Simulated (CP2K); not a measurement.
# PBE0/TZV2P-MOLOPT-PBE0-GTH (core potential) run of CH2BN (SMILES BC#N)

What is the vertical ionisation energy of CH2BN at PBE0/TZV2P-MOLOPT-PBE0-GTH (core potential)? 

The results are computed with CP2K 2026.2.

1 further run of the same task is left out (it didn't finish). Runs told in other sessions of the task aren't counted.

**1. Starting point**

The species is CH2BN (5 atoms), meant as a singlet with charge 0. As SMILES, `BC#N`. The coordinates come from a PBE0-D4/def2-TZVP relaxation.

Bond lengths: B1–C2 1.522 Å, C2–N3 1.154 Å, B1–H4 1.189 Å, B1–H5 1.189 Å. Angles: B1–C2–N3 180.0°, C2–B1–H4 118.9°, C2–B1–H5 118.9°, H4–B1–H5 122.2°.

**2. A single-point energy at PBE0/TZV2P-MOLOPT-PBE0-GTH (core potential)**

run.inp

```
&global
   project run
   run_type ENERGY
   print_level MEDIUM
&end

&force_eval
   method QS
   &dft
      basis_set_file_name BASIS_MOLOPT_UZH
      basis_set_file_name BASIS_ADMM_UZH
      potential_file_name POTENTIAL_UZH
      &qs
         method GPW
         eps_default 1.0E-10
      &end
      &mgrid
         cutoff 400
         rel_cutoff 50
         ngrids 4
      &end
      &poisson
         periodic NONE
         poisson_solver MULTIPOLE
      &end
      &scf
         scf_guess ATOMIC
         eps_scf 1.0E-06
         max_scf 150
         added_mos 5
         &diagonalization
            algorithm STANDARD
         &end
         &mixing
            method DIRECT_P_MIXING
            alpha 0.4
         &end
      &end
      &xc
         &xc_functional
            &pbe
               scale_x 0.75
               scale_c 1.0
            &end
         &end
         &hf
            fraction 0.25
            &screening
               eps_schwarz 1.0E-09
            &end
            &memory
               max_memory 1050
            &end
         &end
      &end
      &auxiliary_density_matrix_method
         admm_type ADMMS
         exch_correction_func PBEX
      &end
      &print
         &moments
            periodic F
            reference COM
            max_moment 1
         &end
         &mo ON
            energies T
            occupation_numbers T
            ndigits 6
            &each
               qs_scf 0
            &end
            add_last NUMERIC
         &end
         &hirshfeld OFF
         &end
      &end
   &end
   &subsys
      &cell
         abc 8.5 10.1 9.5
         periodic NONE
      &end
      &coord
         B     -0.219200     0.441300    -0.341900
         C      0.352700    -0.696700     0.490700
         N      0.786500    -1.559600     1.122200
         H     -0.744300     0.187400    -1.377600
         H     -0.125900     1.554000     0.065300
      &end
      &topology
         &center_coordinates
         &end
      &end
      &kind B
         basis_set ORB TZV2P-MOLOPT-PBE0-GTH-q3
         basis_set AUX_FIT admm-tzp-q3
         potential GTH-PBE0-q3
      &end
      &kind C
         basis_set ORB TZV2P-MOLOPT-PBE0-GTH-q4
         basis_set AUX_FIT admm-tzp-q4
         potential GTH-PBE0-q4
      &end
      &kind N
         basis_set ORB TZV2P-MOLOPT-PBE0-GTH-q5
         basis_set AUX_FIT admm-tzp-q5
         potential GTH-PBE0-q5
      &end
      &kind H
         basis_set ORB TZV2P-MOLOPT-PBE0-GTH-q1
         basis_set AUX_FIT admm-tzp-q1
         potential GTH-PBE0-q1
      &end
   &end
&end
```

On the command line:

```sh
OMP_NUM_THREADS=1 cp2k.psmp run.inp > run.out
```

Standard output:

```text
CP2K| version string:                                       CP2K version 2026.2
[...]
 GLOBAL| Method name                                                        CP2K
[...]
 GLOBAL| Run type                                                         ENERGY
[...]
 DFT| Spin restricted Kohn-Sham (RKS) calculation                            RKS
 DFT| Multiplicity                                                             1
[...]
 DFT| Charge                                                                   0
[...]
 FUNCTIONAL| PBE:
 QS| Method:                                                                 GPW
[...]
 QS| Density cutoff [a.u.]:                                                200.0
[...]
 QS| Relative density cutoff [a.u.]:                                        25.0
[...]
                             - Atoms:                                          5
[...]
                             - Spherical basis functions:                    115
[...]
 Number of electrons:                                                         14
[...]
     1 P_Mix/Diag. 0.40E+00    3.2     2.25592783       -17.6160142997 -1.76E+01
[...]
    16 DIIS/Diag.  0.86E-06    2.0     0.00000054       -19.5728984403 -4.30E-13
  *** SCF run converged in    16 steps ***
[...]
  Overlap energy of the core charge distribution:               0.00000956218208
  Self energy of the core charge distribution:                -47.24085515381881
  Core Hamiltonian energy:                                     14.13948607947790
  Hartree energy:                                              19.40914420197161
  Exchange-correlation energy:                                 -4.53303780071383
  Hartree-Fock Exchange energy:                                -1.34764532944173
  Total energy:                                               -19.57289844034279
[...]
                     Mulliken Population Analysis
 #  Atom  Element  Kind  Atomic population                           Net charge
       1     B        1          2.895654                              0.104346
       2     C        2          3.956860                              0.043140
       3     N        3          5.143524                             -0.143524
       4     H        4          1.002203                             -0.002203
       5     H        4          1.001758                             -0.001758
 # Total charge                             14.000000                 -0.000000
[...]
  Dipole moment [Debye]
    X= -0.1055640E+01 Y=  0.2082327E+01 Z= -0.1527658E+01  Total=      2.7900178
 ENERGY| Total FORCE_EVAL ( QS ) energy [hartree]            -19.572898440342787
[...]
```

Run time: 35 s. Hardware: 1 thread of Arm Neoverse V1, shared host; peak memory 0.81 GiB.

**3. The doublet cation at the same level**

mol.inp

```
&GLOBAL
   PROJECT mol
   RUN_TYPE ENERGY
   PRINT_LEVEL MEDIUM
&END GLOBAL

&FORCE_EVAL
   METHOD QUICKSTEP
   &DFT
      BASIS_SET_FILE_NAME BASIS_MOLOPT_UZH
      BASIS_SET_FILE_NAME BASIS_ADMM_UZH
      POTENTIAL_FILE_NAME POTENTIAL_UZH
      CHARGE 1
      MULTIPLICITY 2
      LSD T
      &QS
         METHOD GPW
         EPS_DEFAULT 1.0E-10
      &END QS
      &MGRID
         CUTOFF 400
         REL_CUTOFF 50
         NGRIDS 4
      &END MGRID
      &POISSON
         PERIODIC NONE
         POISSON_SOLVER MULTIPOLE
      &END POISSON
      &SCF
         SCF_GUESS ATOMIC
         EPS_SCF 1.0E-06
         MAX_SCF 60
         ADDED_MOS 3
         &DIAGONALIZATION
            ALGORITHM STANDARD
         &END DIAGONALIZATION
         &MIXING
            METHOD DIRECT_P_MIXING
            ALPHA 0.4
         &END MIXING
      &END SCF
      &XC
         &XC_FUNCTIONAL
            &PBE
               SCALE_X 0.75
               SCALE_C 1.0
            &END PBE
         &END XC_FUNCTIONAL
         &HF
            FRACTION 0.25
            &SCREENING
               EPS_SCHWARZ 1.0E-09
               SCREEN_ON_INITIAL_P F
            &END SCREENING
            &INTERACTION_POTENTIAL
               POTENTIAL_TYPE COULOMB
            &END INTERACTION_POTENTIAL
            &MEMORY
               MAX_MEMORY 1050
            &END MEMORY
         &END HF
      &END XC
      &AUXILIARY_DENSITY_MATRIX_METHOD
         ADMM_TYPE ADMMS
         EXCH_CORRECTION_FUNC PBEX
      &END AUXILIARY_DENSITY_MATRIX_METHOD
      &PRINT
         &MOMENTS
            PERIODIC F
            REFERENCE COM
            MAX_MOMENT 1
         &END MOMENTS
         &MO ON
            ENERGIES T
            OCCUPATION_NUMBERS T
            NDIGITS 6
            &EACH
               QS_SCF 0
            &END EACH
            ADD_LAST NUMERIC
         &END MO
         &HIRSHFELD OFF
         &END HIRSHFELD
      &END PRINT
   &END DFT
   &SUBSYS
      &CELL
         ABC [angstrom] 8.5 10.1 9.5
         PERIODIC NONE
      &END CELL
      &COORD
         UNIT bohr
         B     -0.4142280     0.8339361    -0.6460974
         C      0.6665064    -1.3165722     0.9272886
         N      1.4862696    -2.9472169     2.1206507
         H     -1.4065232     0.3541347    -2.6032867
         H     -0.2379165     2.9366344     0.1233991
      &END COORD
      &TOPOLOGY
         &CENTER_COORDINATES
         &END CENTER_COORDINATES
      &END TOPOLOGY
      &KIND B
         BASIS_SET ORB TZV2P-MOLOPT-PBE0-GTH-q3
         BASIS_SET AUX_FIT admm-tzp-q3
         POTENTIAL GTH-PBE0-q3
      &END KIND
      &KIND C
         BASIS_SET ORB TZV2P-MOLOPT-PBE0-GTH-q4
         BASIS_SET AUX_FIT admm-tzp-q4
         POTENTIAL GTH-PBE0-q4
      &END KIND
      &KIND N
         BASIS_SET ORB TZV2P-MOLOPT-PBE0-GTH-q5
         BASIS_SET AUX_FIT admm-tzp-q5
         POTENTIAL GTH-PBE0-q5
      &END KIND
      &KIND H
         BASIS_SET ORB TZV2P-MOLOPT-PBE0-GTH-q1
         BASIS_SET AUX_FIT admm-tzp-q1
         POTENTIAL GTH-PBE0-q1
      &END KIND
   &END SUBSYS
&END FORCE_EVAL
```

On the command line:

```sh
OMP_NUM_THREADS=1 cp2k.psmp -i mol.inp > mol.out 2>&1
```

Standard output:

```text
CP2K| version string:                                       CP2K version 2026.2
[...]
 GLOBAL| Method name                                                        CP2K
[...]
 GLOBAL| Run type                                                         ENERGY
[...]
 DFT| Spin unrestricted (spin-polarized) Kohn-Sham calculation               UKS
 DFT| Multiplicity                                                             2
[...]
 DFT| Charge                                                                   1
[...]
 FUNCTIONAL| PBE:
 QS| Method:                                                                 GPW
[...]
 QS| Density cutoff [a.u.]:                                                200.0
[...]
 QS| Relative density cutoff [a.u.]:                                        25.0
[...]
                             - Atoms:                                          5
[...]
                             - Spherical basis functions:                    115
[...]
 Number of electrons:                                                          7
[...]
     1 P_Mix/Diag. 0.40E+00    6.3     1.39197747       -17.0530855023 -1.71E+01
[...]
    39 DIIS/Diag.  0.50E-06    5.1     0.00000074       -19.1224011317 -4.67E-12
  *** SCF run converged in    39 steps ***
[...]
  Overlap energy of the core charge distribution:               0.00000956217828
  Self energy of the core charge distribution:                -47.24085515381881
  Core Hamiltonian energy:                                     13.79406411962963
  Hartree energy:                                              19.86284202922249
  Exchange-correlation energy:                                 -4.27242289230198
  Hartree-Fock Exchange energy:                                -1.26603879665861
  Total energy:                                               -19.12240113174900
[...]
  Ideal and single determinant S**2 :                    0.750000       0.762005
[...]
                     Mulliken Population Analysis
 #  Atom  Element  Kind  Atomic population (alpha,beta) Net charge  Spin moment
       1     B        1         1.405383     1.299064     0.295554     0.106319
       2     C        2         1.905777     1.825333     0.268889     0.080444
       3     N        3         2.703142     2.118972     0.177886     0.584169
       4     H        4         0.492863     0.378159     0.128978     0.114704
       5     H        4         0.492835     0.378472     0.128693     0.114363
 # Total charge and spin        7.000000     6.000000     1.000000     1.000000
[...]
  Dipole moment [Debye]
    X= -0.1544070E+01 Y=  0.3051171E+01 Z= -0.2245497E+01  Total=      4.0909720
 ENERGY| Total FORCE_EVAL ( QS ) energy [hartree]            -19.122401131749001
[...]
```

It took 3.3 min on 1 thread of Arm Neoverse V1, shared host; peak memory 1.1 GiB.

**4. Outcome**

Level: PBE0/TZV2P-MOLOPT-PBE0-GTH (core potential).

| quantity | value |
| --- | --- |
| singlet CH2BN: total energy | -19.57290 Eh |
| singlet CH2BN: dipole moment | 2.79 D |
| singlet CH2BN: HOMO energy | -9.73 eV |
| singlet CH2BN: LUMO energy | -3.30 eV |
| singlet CH2BN: HOMO–LUMO gap | 6.43 eV |
| doublet cation: total energy | -19.12240 Eh |
| doublet cation: HOMO energy (highest over α and β) | -18.43 eV |
| doublet cation: LUMO energy (lowest over α and β) | -14.79 eV |
| doublet cation: ⟨S²⟩ | 0.762 |
| vertical ionisation energy (to the doublet cation) | 12.259 eV |

In words: Removing an electron at fixed nuclei costs 12.26 eV (283 kcal/mol). −ε(HOMO) before ionisation, 9.73 eV, is 2.53 eV below this ionisation energy.
